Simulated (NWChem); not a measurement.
# AlCl2 (SMILES [Cl][Al][Cl]), run twice

Aim: energy and one-electron properties of AlCl2 at U-revPBE-D3(BJ)/6-311+G* (ZORA).

The calculation is run with NWChem 7.3.0.

## 1. The molecule

AlCl2: 3 atoms, total charge 0, spin state doublet. SMILES: `[Cl][Al][Cl]`. The shape is that of a PBE0-D4/def2-TZVP optimisation.

Bond lengths: Cl1–Al2 2.102 Å, Al2–Cl3 2.102 Å. Angles: Cl1–Al2–Cl3 118.9°.

## 2. The input as first written

alcl2.nw

```
start alcl2
title "AlCl2"
memory stack 880 mb heap 220 mb global 1100 mb
charge 0

geometry noautoz
   Cl       1.374800       0.868300       0.838700
   Al      -0.432100       0.520700      -0.177200
   Cl       1.374800       0.868300       0.838700
end

basis "ao basis" spherical
   Cl library 6-311+G*
   Al library 6-311+G*
end

relativistic
   zora on
end

dft
   xc revpbe cpbe96
   mult 2
   disp vdw 4
   grid medium
   iterations 50
   mulliken
   noprint "final vectors analysis"
end

property
   efieldgrad
   efield
   mulliken
   electrondensity
end

task dft property
```

Run with:

```console
$ nwchem alcl2.nw > alcl2.out
```

Standard output:

```text
Northwest Computational Chemistry Package (NWChem) 7.3.0
             --------------------------------------------------------

           Job information
           ---------------

    nwchem branch   = 7.3.0
    use scalapack   = T
    input           = alcl2.nw
    prefix          = alcl2.
    data base       = ./alcl2.db
    status          = startup
    nproc           =        1

           Memory information
           ------------------

    heap     =     28835834 doubles =      220.0 Mbytes
    stack    =    115343359 doubles =      880.0 Mbytes
    global   =    144179200 doubles =     1100.0 Mbytes (distinct from heap & stack)
    total    =    288358393 doubles =     2200.0 Mbytes
    verify   = yes
    hardfail = no

           Directory information
           ---------------------

  0 permanent = .
  0 scratch   = .

                                NWChem Input Module
                                -------------------

                                       AlCl2
                                       -----

 Scaling coordinates for geometry "geometry" by  1.889725989
 (inverse scale =  0.529177249)

 ORDER OF PRIMARY AXIS IS BEING SET TO 4
 C4V symmetry detected
 ------------------------------------------------------------------------
 geom_getsym0: autosym bug : too few atoms                   2
 ------------------------------------------------------------------------
 ------------------------------------------------------------------------
  current input line :
    10: end
 ------------------------------------------------------------------------
 ------------------------------------------------------------------------
 There is an error related to the specified geometry
 ------------------------------------------------------------------------

0:geom_getsym0: autosym bug : too few atoms:Received an Error in Communication
  Errorcode: 2
```

Wall time 0.54 s (1 thread of Intel Xeon Platinum 8488C (Sapphire Rapids), shared host); peak memory 0.24 GiB.

## 3. What went wrong

The input was rejected.

The log says `There is an error related to the specified geometry`. Cause: two atoms lie on top of or far too near each other. As the program read them, the closest atoms are 0.00 Å apart, against 2.10 Å in the sound input.

## 4. The mended input

alcl2.nw

```
start alcl2
title "AlCl2"
memory stack 880 mb heap 220 mb global 1100 mb

geometry units angstroms
   zmatrix
     Cl
     Al 1 r2
     Cl 2 r3 1 a3
   variables
     r2 2.101848
     r3 2.101932
     a3 118.88417
   end
end

basis spherical
   Cl library 6-311+G*
   Al library 6-311+G*
end

relativistic
   zora on
end

dft
   xc revpbe cpbe96
   mult 2
   disp vdw 4
   grid medium
   maxiter 100
   mulliken
   print low
end

property
   efieldgrad
   efield
   mulliken
   electrondensity
   moldenfile
   molden_norm janpa
end

task dft property
```

Run with:

```console
$ nwchem alcl2.nw > alcl2.out
```

Standard output:

```text
[...]
 Group name             C2v
[...]
 d= 0,ls=0.0,diis     1  -1167.5883122906 -1.32D+03  1.08D-02  2.13D+01     3.5
[...]
 d= 0,ls=0.0,diis     8  -1167.7226862756  9.59D-10  5.10D-06  2.96D-07     7.0
[...]
         Total DFT energy =    -1167.722686275624
      One electron energy =    -1919.843398918081
           Coulomb energy =      673.854940702435
    Exchange-Corr. energy =      -75.254210161048
 Nuclear repulsion energy =      153.526220512071
    Dispersion correction =       -0.006238411001
[...]
      Total Density - Mulliken Population Analysis
     ---------------------------------------------
    Atom       Charge   Shell Charges
 -----------   ------   -------------------------------------------------------
    1 Cl  17    17.11   0.80  1.16  0.91  1.07  1.03  1.03  7.44 -1.53  1.07  3.00  1.40 -0.16 -0.12  0.01
    2 Al  13    12.79   0.80  1.17  0.98  1.00  0.89  0.45  2.14  3.76  0.54  0.60 -0.16  0.19  0.23  0.20
    3 Cl  17    17.11   0.80  1.16  0.91  1.07  1.03  1.03  7.44 -1.53  1.07  3.00  1.40 -0.16 -0.12  0.01
[...]
      <S2> =      0.7521 (Exact =     0.7500)
[...]
```

Run time: 7.8 s. Hardware: 1 thread of Intel Xeon Platinum 8488C (Sapphire Rapids), shared host; peak memory 0.12 GiB.

Atomic charges (e):

```tsv
atom	Mulliken	Löwdin
Cl1	-0.105	-0.160
Al2	+0.211	+0.330
Cl3	-0.105	-0.160
```

## 5. Outcome

At U-revPBE-D3(BJ)/6-311+G* (ZORA):

| quantity | value |
| --- | --- |
| total energy | -1167.72269 Eh |
| dispersion energy | -16.38 kJ/mol |
| ⟨S²⟩ | 0.752 |
